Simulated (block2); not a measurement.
# NOF (nitrosyl fluoride): DMRG/STO-3G

What is the vertical ionisation energy of NOF (nitrosyl fluoride) at DMRG/STO-3G? Input form: a Python script.

Program for the calculation: block2 0.5.4.

2 further runs of the same task are left out: 1 that didn't finish, 1 set aside as unsound or not needed. Runs told in other sessions of the task aren't counted.

### Step 1. Starting point

The species is NOF (3 atoms), meant as a singlet with charge 0. SMILES: `O=NF`. Geometry: relaxed at PBE0-D4/def2-TZVP.

Bond lengths: O1–N2 1.127 Å, N2–F3 1.483 Å. Angles: O1–N2–F3 110.4°.

### Step 2. The energy at DMRG/STO-3G

Contents of block2_dmrg.py:

```python
import numpy as np
from pyscf import cc, dft, gto, mcscf, mp, scf
from pyblock2._pyscf.ao2mo import integrals as itg
from pyblock2.driver.core import DMRGDriver, SymmetryTypes

mol = gto.M(atom="""
O      1.64094368     0.45914676     0.95382036
N      0.28143691    -0.91186844     0.05652171
F     -1.92239949     0.45274058    -1.01034207
""", basis="sto-3g", unit="bohr", verbose=3)
print("nao                      = %d" % (mol.nao))
mf = scf.RHF(mol)
mf.conv_tol = 1e-10
mf.max_cycle = 200
mf.kernel()
if not mf.converged:
    mf = mf.newton().run(mf.mo_coeff, mf.mo_occ)
print(f"SCF energy               = {mf.e_tot:.10f}")
ref = mf
pt = mp.MP2(ref, frozen=3).run()
mycc = cc.CCSD(ref, frozen=3)
mycc.max_cycle = 150
mycc.kernel()
print("E(MP2)                   = %.10f" % (pt.e_tot))
if mycc.converged:
    print(f"CCSD total energy        = {mycc.e_tot:.10f}")
    print(f"E(CCSD(T))               = {mycc.e_tot + mycc.ccsd_t():.10f}")
    print(f"T1 diagnostic            = {mycc.get_t1_diagnostic():.4f}")
ks = dft.RKS(mol, xc="camb3lyp").set(conv_tol=1e-9, verbose=3).run()
if ks.converged:
    print("E(CAM-B3LYP)             = %.8f" % (ks.e_tot))
ks = dft.RKS(mol, xc="m062x").set(conv_tol=1e-9, verbose=3).run()
if ks.converged:
    print(f"E(M06-2X)                = {ks.e_tot:.8f}")
ks = dft.RKS(mol, xc="pbe").set(conv_tol=1e-9, verbose=3).run()
if ks.converged:
    print("E(PBE)                   = %.8f" % (ks.e_tot))
ks = dft.RKS(mol, xc="hse06").set(conv_tol=1e-9, verbose=3).run()
if ks.converged:
    print(f"E(HSE06)                 = {ks.e_tot:.8f}")
occ_no, mo = mcscf.addons.make_natural_orbitals(mp.MP2(mf, frozen=3).run())
mf.mo_coeff = mo
ncas, n_elec, spin, ecore, h1e, g2e, orb_sym = itg.get_rhf_integrals(mf, ncore=3, ncas=12, pg_symm=False, g2e_symm=1)
dmrg = DMRGDriver(scratch="./tmp", symm_type=SymmetryTypes.SU2, stack_mem=1500 << 20, n_threads=1)
idx = dmrg.orbital_reordering(h1e, g2e, method="fiedler")
print("orbital order:", idx.tolist())
h1e = h1e[np.ix_(idx, idx)]
g2e = g2e[np.ix_(idx, idx, idx, idx)]
orb_sym = np.array(orb_sym)[idx]
dmrg.initialize_system(n_sites=ncas, n_elec=n_elec, spin=spin, orb_sym=orb_sym)
mpo = dmrg.get_qc_mpo(h1e=h1e, g2e=g2e, ecore=ecore, iprint=0)
occs = np.array([1.7] * 9 + [0.3] * 3)[idx]
psi = dmrg.get_random_mps(tag="GS", bond_dim=12, nroots=1, occs=occs)
bond_dims = [12] * 4 + [25] * 2 + [50] * 2 + [100] * 4
noises = [0.001] * 4 + [0.0001] * 2 + [0.0001] * 2 + [1e-05] * 4 + [0]
thrds = [1e-08] * 12
e = dmrg.dmrg(mpo, psi, n_sweeps=18, tol=1e-07, bond_dims=bond_dims, noises=noises, thrds=thrds, iprint=1)
ms, dws, es = dmrg.get_dmrg_results()
print("DW                       = %.3e" % (dws[-1]))
print(f"E(final)                 = {e:.10f}")
dm1 = dmrg.get_1pdm(psi)
print("natural occupations      =", np.round(np.linalg.eigvalsh(dm1)[::-1], 5).tolist())
c_act = mf.mo_coeff[:, 3:15][:, idx]
dm_ao = c_act @ dm1 @ c_act.T + 2 * mf.mo_coeff[:, :3] @ mf.mo_coeff[:, :3].T
print("dipole / D               =", np.round(scf.hf.dip_moment(mol, dm_ao, verbose=0), 4).tolist())
print("max block entropy        = %.4f" % (max(dmrg.get_bipartite_entanglement(psi))))
ci = mcscf.CASCI(mf, 12, (9, 9))
ci.fix_spin_(ss=0)
ci.fcisolver.conv_tol = 1e-10
ci.fcisolver.max_cycle = 200
ci.kernel()
print("FCI energy               = %.10f" % (ci.e_tot))
```

Started as:

```console
$ python block2_dmrg.py
```

What it wrote:

```text
nao                      = 15
converged SCF energy = -225.498413325523
SCF energy               = -225.4984133255
E(RMP2) = -225.644276459184  E_corr = -0.145863133660815
E(SCS-RMP2) = -225.648513035941  E_corr = -0.150099710418032
E(CCSD) = -225.6708845167442  E_corr = -0.1724711912207441
E(MP2)                   = -225.6442764592
CCSD total energy        = -225.6708845167
CCSD(T) correction = -0.00742544602523406
E(CCSD(T))               = -225.6783099628
T1 diagnostic            = 0.0209
converged SCF energy = -226.386949934578
E(CAM-B3LYP)             = -226.38694993
converged SCF energy = -226.482352332147
E(M06-2X)                = -226.48235233
converged SCF energy = -226.281274731364
E(PBE)                   = -226.28127473
converged SCF energy = -226.309966963044
E(HSE06)                 = -226.30996696
E(RMP2) = -225.644276459184  E_corr = -0.145863133660815
E(SCS-RMP2) = -225.648513035941  E_corr = -0.150099710418032
orbital order: [6, 11, 8, 9, 2, 3, 5, 10, 7, 0, 4, 1]

Sweep =    0 | Direction =  forward | Bond dimension =   12 | Noise =  1.00e-03 | Dav threshold =  1.00e-08
Time elapsed =      0.142 | E =    -225.6651724002 | DW = 1.09429e-04

Sweep =    1 | Direction = backward | Bond dimension =   12 | Noise =  1.00e-03 | Dav threshold =  1.00e-08
Time elapsed =      0.297 | E =    -225.6745391332 | DE = -9.37e-03 | DW = 6.18706e-04

Sweep =    2 | Direction =  forward | Bond dimension =   12 | Noise =  1.00e-03 | Dav threshold =  1.00e-08
Time elapsed =      0.460 | E =    -225.6750908210 | DE = -5.52e-04 | DW = 4.94113e-04

Sweep =    3 | Direction = backward | Bond dimension =   12 | Noise =  1.00e-03 | Dav threshold =  1.00e-08
Time elapsed =      0.610 | E =    -225.6759673548 | DE = -8.77e-04 | DW = 6.65641e-04

Sweep =    4 | Direction =  forward | Bond dimension =   25 | Noise =  1.00e-04 | Dav threshold =  1.00e-08
Time elapsed =      0.838 | E =    -225.6786518096 | DE = -2.68e-03 | DW = 8.20934e-06

Sweep =    5 | Direction = backward | Bond dimension =   25 | Noise =  1.00e-04 | Dav threshold =  1.00e-08
Time elapsed =      1.108 | E =    -225.6795091207 | DE = -8.57e-04 | DW = 4.67938e-05

Sweep =    6 | Direction =  forward | Bond dimension =   50 | Noise =  1.00e-04 | Dav threshold =  1.00e-08
Time elapsed =      1.569 | E =    -225.6815609753 | DE = -2.05e-03 | DW = 2.45462e-06

Sweep =    7 | Direction = backward | Bond dimension =   50 | Noise =  1.00e-04 | Dav threshold =  1.00e-08
Time elapsed =      2.173 | E =    -225.6818694211 | DE = -3.08e-04 | DW = 7.05930e-06

Sweep =    8 | Direction =  forward | Bond dimension =  100 | Noise =  1.00e-05 | Dav threshold =  1.00e-08
Time elapsed =      3.243 | E =    -225.6820115836 | DE = -1.42e-04 | DW = 1.05334e-07

Sweep =    9 | Direction = backward | Bond dimension =  100 | Noise =  1.00e-05 | Dav threshold =  1.00e-08
Time elapsed =      4.516 | E =    -225.6820146963 | DE = -3.11e-06 | DW = 1.85192e-07

Sweep =   10 | Direction =  forward | Bond dimension =  100 | Noise =  1.00e-05 | Dav threshold =  1.00e-08
Time elapsed =      5.753 | E =    -225.6820149026 | DE = -2.06e-07 | DW = 2.07004e-07

Sweep =   11 | Direction = backward | Bond dimension =  100 | Noise =  1.00e-05 | Dav threshold =  1.00e-08
Time elapsed =      6.992 | E =    -225.6820149069 | DE = -4.33e-09 | DW = 1.86132e-07

Sweep =   12 | Direction =  forward | Bond dimension =  100 | Noise =  0.00e+00 | Dav threshold =  1.00e-08
Time elapsed =      8.160 | E =    -225.6820150217 | DE = -1.15e-07 | DW = 1.36101e-07

Sweep =   13 | Direction = backward | Bond dimension =  100 | Noise =  0.00e+00 | Dav threshold =  1.00e-08
Time elapsed =      9.302 | E =    -225.6820150425 | DE = -2.07e-08 | DW = 1.36380e-07

DW                       = 1.364e-07
E(final)                 = -225.6820150425
natural occupations      = [1.99945, 1.99881, 1.99773, 1.99176, 1.97938, 1.97618, 1.97216, 1.91892, 1.90068, 0.1215, 0.11781, 0.02562]
dipole / D               = [0.2156, 0.3018, 0.1514]
max block entropy        = 0.4082
CASCI E = -225.682015570307  E(CI) = -85.2474698169609  S^2 = 0.0000000
FCI energy               = -225.6820155703
```

It took 15 s on 1 thread of Arm Neoverse V1, shared host; peak memory 0.29 GiB.

(Part 1 of 2 ends here.)
